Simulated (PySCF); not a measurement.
Method: PySCF with TPSSh-D3(BJ)/def2-TZVP // B3LYP-D3(BJ)/def2-TZVP. Isolated molecules, 0 K electronic values unless said otherwise. 

Reference species (SMILES): `C1[C@H]2C[C@@H]12` (neutral, multiplicity 1).

```yaml
HOMO–LUMO gap: 7.83 eV
S1 oscillator strength: 0.001
```

Changed species: `C(=CC)=C`.

### Question
Predict the effect on the HOMO–LUMO gap and S1 oscillator strength.

### Answer
the HOMO–LUMO gap falls by 1.30 eV, to 6.53 eV; the S1 oscillator strength hardly moves.
